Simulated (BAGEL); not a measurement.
# PBE0/def2-SVPD (density fitting with qzvpp-jkfit) run of C2H3P (ethynylphosphane)

What is the energy change on altering one bond length of C2H3P (ethynylphosphane) at PBE0/def2-SVPD (density fitting with qzvpp-jkfit)? 

The calculation is run with BAGEL 1.2.2.

### Step 1. The molecule

C2H3P: 6 atoms, total charge 0, spin state singlet. SMILES: `C#CP`. The shape is that of a GFN2-xTB optimisation.

Bond lengths: C1–C2 1.202 Å, C2–P3 1.763 Å, C1–H4 1.051 Å, P3–H5 1.401 Å, P3–H6 1.401 Å. Angles: C1–C2–P3 174.1°, C2–C1–H4 177.3°, C2–P3–H5 94.6°, C2–P3–H6 94.6°, H5–P3–H6 92.3°.

### Step 2. The energy at PBE0/def2-SVPD (density fitting with qzvpp-jkfit)

dft.json

```json
{ "bagel" : [

{
  "title" : "molecule",
  "basis" : "def2-svpd.json",
  "df_basis" : "qzvpp-jkfit",
  "angstrom" : true,
  "geometry" : [
    { "atom" : "C", "xyz" : [   -1.317670,   -0.882830,   -0.123830 ] },
    { "atom" : "C", "xyz" : [   -0.242190,   -0.365280,    0.019160 ] },
    { "atom" : "P", "xyz" : [    1.392860,    0.234230,    0.296320 ] },
    { "atom" : "H", "xyz" : [   -2.272100,   -1.295750,   -0.273880 ] },
    { "atom" : "H", "xyz" : [    1.462050,    0.935690,   -0.914690 ] },
    { "atom" : "H", "xyz" : [    0.977060,    1.373930,    0.996910 ] }
  ]
},
{ "title" : "ks", "xc_func" : "pbe0" },
{ "title" : "print", "file" : "orbitals.molden", "orbitals" : true }

]}
```

The basis set def2-SVPD is read from a file made from the Basis Set Exchange's data (not shown).

Command:

```bash
$ BAGEL_NUM_THREADS=1 BAGEL dft.json > dft.out
```

Output:

```text
* using 1 threads per process

  ===============================================================
  ===============================================================

  *** Geometry ***

  { "atom" : "C", "xyz" : [     -2.490035,     -1.668307,     -0.234005 ] },
  { "atom" : "C", "xyz" : [     -0.457673,     -0.690279,      0.036207 ] },
  { "atom" : "P", "xyz" : [      2.632124,      0.442631,      0.559964 ] },
  { "atom" : "H", "xyz" : [     -4.293647,     -2.448613,     -0.517558 ] },
  { "atom" : "H", "xyz" : [      2.762874,      1.768198,     -1.728514 ] },
  { "atom" : "H", "xyz" : [      1.846376,      2.596351,      1.883887 ] },

  Number of auxiliary basis functions:      332

  Since a DF basis is specified, we compute 2- and 3-index integrals:
    o Being stored without compression. Storage requirement is 0.021 GB

  Number of basis functions:       88
  Number of electrons      :       30

    * METHOD: MOLECULE                             0.12

  *** Kohn-Sham DFT ***

    * Removing 8959 points whose weight is below 1.00e-10
    * Grid points: 80477

  === Nuclear Repulsion ===
    81.7574811408

       - DIIS with orbital gradients will be used.

  === KS iteration (pbe0 / def2-svpd.json) ===
      0       -399.51307878          0.09572668           0.24
      1       -388.31976356          0.14477189           0.23
      2       -395.50170854          0.13764923           0.23
      3       -412.80174165          0.10621523           0.29
      4       -418.15556941          0.04474037           0.24
      5       -418.84695703          0.01091943           0.23
      6       -418.86633085          0.00846887           0.23
      7       -418.89220822          0.00117568           0.23
      8       -418.89265321          0.00029922           0.23
      9       -418.89268241          0.00005833           0.23
     10       -418.89268364          0.00002265           0.23
     11       -418.89268381          0.00000396           0.23
     12       -418.89268382          0.00000219           0.22
     13       -418.89268382          0.00000151           0.24
     14       -418.89268382          0.00000020           0.23
     15       -418.89268382          0.00000012           0.23
     16       -418.89268382          0.00000003           0.22
     17       -418.89268382          0.00000001           0.23
     18       -418.89268382          0.00000000           0.24
    * SCF iteration converged.

    * Permanent dipole moment:
           (    0.137288,    -0.209790,     0.083084) a.u.

    * METHOD: KS                                   4.85

    * METHOD: PRINT                                0.01

  ===============================================================
```

It took 5.4 s on 1 thread of Intel Xeon at 2.60GHz (Ice Lake), shared host; peak memory 0.33 GiB.

### Step 3. The distorted shape

input.json

```json
{ "bagel" : [

{
  "title" : "molecule",
  "basis" : "def2-svpd.json",
  "df_basis" : "qzvpp-jkfit",
  "angstrom" : true,
  "geometry" : [
    { "atom" : "C", "xyz" : [   -1.328049,   -0.988055,    0.057833 ] },
    { "atom" : "C", "xyz" : [   -0.252569,   -0.470505,    0.200823 ] },
    { "atom" : "P", "xyz" : [    1.382481,    0.129005,    0.477983 ] },
    { "atom" : "H", "xyz" : [   -2.282479,   -1.400975,   -0.092217 ] },
    { "atom" : "H", "xyz" : [    1.462050,    0.935690,   -0.914690 ] },
    { "atom" : "H", "xyz" : [    0.966681,    1.268705,    1.178573 ] }
  ]
},
{
  "title" : "ks",
  "xc_func" : "pbe0"
},
{
  "title" : "print",
  "file" : "orbitals.molden",
  "orbitals" : true
}

]}
```

The basis set def2-SVPD is read from a file made from the Basis Set Exchange's data (not shown).

Command:

```bash
$ BAGEL_NUM_THREADS=1 BAGEL input.json > input.out
```

Output:

```text
* using 1 threads per process

  ===============================================================
  ===============================================================

  *** Geometry ***

  { "atom" : "C", "xyz" : [     -2.509649,     -1.867153,      0.109289 ] },
  { "atom" : "C", "xyz" : [     -0.477286,     -0.889126,      0.379500 ] },
  { "atom" : "P", "xyz" : [      2.612510,      0.243784,      0.903257 ] },
  { "atom" : "H", "xyz" : [     -4.313260,     -2.647459,     -0.174265 ] },
  { "atom" : "H", "xyz" : [      2.762874,      1.768198,     -1.728514 ] },
  { "atom" : "H", "xyz" : [      1.826762,      2.397505,      2.227180 ] },

  Number of auxiliary basis functions:      332

  Since a DF basis is specified, we compute 2- and 3-index integrals:
    o Being stored without compression. Storage requirement is 0.021 GB

  Number of basis functions:       88
  Number of electrons      :       30

    * METHOD: MOLECULE                             0.11

  *** Kohn-Sham DFT ***

    * Removing 8772 points whose weight is below 1.00e-10
    * Grid points: 80664

  === Nuclear Repulsion ===
    80.8893181888

       - DIIS with orbital gradients will be used.

  === KS iteration (pbe0 / def2-svpd.json) ===
      0       -399.58369231          0.09505695           0.24
      1       -388.62597512          0.14420221           0.24
      2       -395.61078511          0.13887814           0.23
      3       -413.28278652          0.09957426           0.29
      4       -418.34991208          0.03668333           0.23
      5       -418.73392010          0.01880538           0.23
      6       -418.86844552          0.00543664           0.23
      7       -418.87739752          0.00394122           0.23
      8       -418.88314095          0.00106884           0.23
      9       -418.88342701          0.00044578           0.23
     10       -418.88349265          0.00005700           0.23
     11       -418.88349373          0.00000845           0.23
     12       -418.88349375          0.00000357           0.23
     13       -418.88349376          0.00000158           0.23
     14       -418.88349376          0.00000043           0.23
     15       -418.88349376          0.00000017           0.24
     16       -418.88349376          0.00000018           0.24
     17       -418.88349376          0.00000005           0.29
     18       -418.88349376          0.00000001           0.22
     19       -418.88349376          0.00000000           0.23
    * SCF iteration converged.

    * Permanent dipole moment:
           (    0.175888,    -0.165782,     0.019887) a.u.

    * METHOD: KS                                   5.16

    * METHOD: PRINT                                0.01

  ===============================================================
```

Run time: 5.7 s. Hardware: 1 thread of Intel Xeon at 2.60GHz (Ice Lake), shared host; peak memory 0.33 GiB.

### Step 4. Results

Level: PBE0/def2-SVPD (density fitting with qzvpp-jkfit).

| quantity | value |
| --- | --- |
| first shape: total energy | -418.89268 Eh |
| first shape: dipole moment | 0.67 D |
| first shape: HOMO energy | -7.37 eV |
| first shape: LUMO energy | -0.07 eV |
| first shape: HOMO–LUMO gap | 7.29 eV |
| distorted shape: total energy | -418.88349 Eh |
| distorted shape: dipole moment | 0.62 D |
| distorted shape: HOMO energy | -7.40 eV |
| distorted shape: LUMO energy | -0.60 eV |
| distorted shape: HOMO–LUMO gap | 6.80 eV |
| energy change with the P3–H5 bond stretched from 1.401 to 1.611 Å | 0.250 eV |

In words: With the P3–H5 bond stretched from 1.401 to 1.611 Å the energy rises by 0.25 eV (5.8 kcal/mol). The first shape isn't relaxed at this level, so the change isn't measured from a minimum.
